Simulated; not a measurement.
Input for the program: U-CCSD(T)/cc-pVDZ on CF4 (SMILES FC(F)(F)F), a point of a bond scan (R = 1.326 Å).

Input:
```yaml
crystal:
  periodic: [false, false, false]
  atoms:
    - {symbol: F, position_ang: [-0.05087975, -1.03566388, -0.82654018]}
    - {symbol: C, position_ang: [0.00000000, 0.00000000, -0.00000000]}
    - {symbol: F, position_ang: [-0.13658898, 1.12376048, -0.69055263]}
    - {symbol: F, position_ang: [-0.97996452, -0.09483379, 0.88827541]}
    - {symbol: F, position_ang: [1.16743325, 0.00673719, 0.62881741]}
basis:
  gaussian:
    orbitals: cc-pVDZ
correlation: {method: ccsd_t, electrons: outside_noble_gas}
scf: {omitted_lower_state_checks: [cluster_reference]}
magnetization: {spin_polarized: true, initial_magnetization: 0}
```

The head of its log:

```
WARN dft: RAYON_NUM_THREADS=2 ignored (pool sized by the plan → 2); use --threads N
Functional definition: HF
these checks for a lower state are left out or cut short: cluster_reference
integrals: 0.07 GiB planned
647 factors; integrals over basis functions are off by at most 7.8e-4 eV
mean field: 0.24 GiB planned
mean field evaluation 1: about -11850.7222 eV, gradient 3.4e1 eV
mean field evaluation 2: about -11850.8954 eV, gradient 3.4e1 eV
mean field evaluation 4: about -11854.9748 eV, gradient 1.9e0 eV
mean field evaluation 8: about -11855.0090 eV, gradient 8.7e-2 eV
mean field -11855.00904694 eV, -435.6635468614 hartree, gradient 1.3e-6 eV, S^2 0.000000; 0 other end points of the search recorded, 0 dependent functions left out
5 core orbitals not correlated
reference -11855.00904694 eV, -435.6635468614 hartree; 16, 16 occupied and 49, 49 virtual orbitals, 647 factors
```

Q: Predict the final total energy.

A: -436.5604 hartree (reference determinant -435.6635, T1 diagnostic 0.011).
